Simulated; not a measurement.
Gas-phase electronic energies from the program, PBE0-D4/def2-TZVP geometries. CCSD(T)/CBS adds triple-zeta CCSD(T) − MP2 to the extrapolated MP2 energy (def2 sets, frozen cores). This one scheme is used for every species. Functionals use def2-TZVPP. One conformer a species, not always the lowest.

Consider the formal hydrolysis of a C–C bond: `CC#CC=S` + H₂O → `CC#CO` + `C=S`.

`CC#CC=S`:

```xyz
9

C    -1.510   -1.040    0.017
C    -0.341   -0.193    0.027
C     0.650    0.499    0.021
C     1.788    1.320    0.028
S     3.218    0.944   -0.638
H    -1.925   -1.097   -0.994
H    -2.287   -0.659    0.684
H    -1.252   -2.056    0.325
H     1.660    2.281    0.531
```

H₂O:

Z-matrix (Å, degrees):
```
O
H 1 0.960
H 1 0.960 2 105.1
```

`CC#CO`:

```xyz
8

C    -0.004   -1.137   -0.827
C    -0.064    0.075   -0.028
C    -0.110    1.075    0.632
O    -0.219    2.197    1.296
H     1.012   -1.540   -0.857
H    -0.662   -1.914   -0.430
H    -0.308   -0.935   -1.857
H     0.355    2.178    2.070
```

`C=S`:

Cartesian coordinates in Å:
```
C 0.078 -0.065 -0.041
S -1.057 0.884 0.566
H 0.526 0.117 -1.019
H 0.454 -0.937 0.495
```

(1) Is it downhill or uphill in electronic energy at CCSD(T)/CBS, and by how much? (Best estimate.)

(2) What do these levels give: LDA (SPW92), PBE-D4, r2SCAN-D4, PBE0-D4, r2SCANh-D4, r2SCAN0-D4, CAM-B3LYP-D4, ωB97M-V, CAM-B3LYP, CCSD(T)/def2-TZVPP, HF/CBS(def2), CCSD/CBS(def2)? (Best estimate.)

Largest T1 diagnostic among the species: 0.016.

Answers

(1) The calculation gave: Uphill: ΔE = +112.3 kJ/mol.

(2) Computed: LDA (SPW92) 109.8, PBE-D4 113.5, r2SCAN-D4 117.3, PBE0-D4 108.9, r2SCANh-D4 114.9, r2SCAN0-D4 111.3, CAM-B3LYP-D4 100.9, ωB97M-V 99.6, CAM-B3LYP 97.8, CCSD(T)/def2-TZVPP 107.0, HF/CBS(def2) 88.6, CCSD/CBS(def2) 107.0 kJ/mol.

From r2SCAN to r2SCAN0 (25 % exact exchange), in def2-TZVPP and without D4, ΔE moves by −6.2 kJ/mol. The D4 term adds +5.1 kJ/mol with B3LYP and +2.9 kJ/mol with PBE0; it sums over pairs of atoms, weighted by their polarisabilities, and B3LYP, whose exchange is more repulsive, gets the larger term.

B3LYP here is the variant with VWN-RPA as its local correlation; programs differ in this.

Wall-clock times of runs on species here (3 to 9 atoms): PBE0-D4/def2-TZVPP single point (4 runs), 0.2 to 4.3 s each; B3LYP-D4/def2-TZVPP single point (4 runs), 0.25 to 7 s each; r2SCANh-D4/def2-TZVPP single point (4 runs), 0.4 to 8.5 s each; B97M-V/def2-TZVPP single point (4 runs), 0.55 to 15 s each; PBE0-D4/def2-TZVP relaxation (4 runs), 0.8 to 50 s each; PBE0-D4/def2-TZVP vibrational analysis (4 runs), 0.8 s to 3.3 min each. They ran on 2 threads of Arm Neoverse V1 or Intel Xeon Platinum 8488C (where recorded). Some hosts were shared, so the times are rough. The program was a development build.
